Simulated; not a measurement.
## What each rung costs, and what it gives

Saddle point of CH$_{4}$N$_{2}$O, singlet (CH₄N₂O ([NH][C]([NH2])[OH]) → CH₄N₂O ([NH][C]([NH2])[OH]); bonds formed: H1–N5; bonds broken: H1–N2), PBE0-D4/def2-TZVP structure:

```csv
atom,x (Å),y (Å),z (Å)
H1,-0.2994,-1.1228,0.8829
N2,-0.3183,-1.1951,-0.4461
C3,0.0036,0.0454,-0.1672
O4,0.2493,0.9845,-1.0780
N5,0.0455,0.1507,1.1551
H6,-0.0309,-1.6256,-1.3145
H7,0.6121,1.7606,-0.6399
H8,-0.2619,1.0022,1.6078
```

Barriers are electronic and count from the start structure reached by relaxing down the imaginary mode.

Basis: as named in each row; cores frozen in the correlated methods. B3LYP uses VWN-RPA correlation. Extrapolation: Hartree–Fock as exp(−7.88 √X), correlation as X^−2.97.

Times are rough, for one single point on 2 threads of a shared host (Arm Neoverse V1).

The estimate by CCSD(T) at an estimated basis limit (MP2 extrapolated from triple and quadruple zeta, plus CCSD(T) − MP2 in triple zeta) is 2.110 eV.

```
      method       basis  time (s)  barrier (eV)  method less estimate
          HF      STO-3G   under 1         2.950                 0.840
      PBE-D4      STO-3G   under 1         1.499                -0.611
       SPW92    def2-SVP   under 1         1.529                -0.581
    B3LYP-D4       6-31G   under 1         2.164                 0.054
      PBE-D4    def2-SVP   under 1         1.708                -0.402
     PBE0-D4    def2-SVP   under 1         1.917                -0.193
       SPW92  def2-TZVPP         1         1.645                -0.465
      PBE-D4  def2-TZVPP         2         1.815                -0.295
     BLYP-D4  def2-TZVPP         2         1.951                -0.159
     PBE0-D4  def2-TZVPP         2         1.996                -0.114
    B3LYP-D4  def2-TZVPP         2         2.084                -0.025
    BHLYP-D4  def2-TZVPP         2         2.299                 0.189
     CCSD(T)    def2-SVP         3         2.108                -0.002
CAM-B3LYP-D4  def2-TZVPP         3         2.124                 0.014
     wB97M-V    def2-SVP         4         1.991                -0.119
  r2SCAN0-D4  def2-TZVPP         4         2.093                -0.017
   r2SCAN-D4  def2-TZVPP         4         1.976                -0.133
      B2PLYP  def2-TZVPP         4         2.093                -0.017
    PBE-QIDH  def2-TZVPP         4         2.090                -0.020
  RPA on PBE  def2-TZVPP         4         2.079                -0.031
     wB97X-V  def2-TZVPP         7         2.123                 0.013
      B97M-V  def2-TZVPP         8         2.104                -0.006
     wB97M-V  def2-TZVPP         8         2.090                -0.020
         MP2  def2-QZVPP        17         2.048                -0.062
     CCSD(T)  def2-TZVPP        61         2.120                 0.010
```

All methods are single points on the PBE0-D4 structures.

No T1 diagnostic of these runs exceeds 0.016.

Labels in which every atom is bracketed show which atoms are joined, not bond orders.
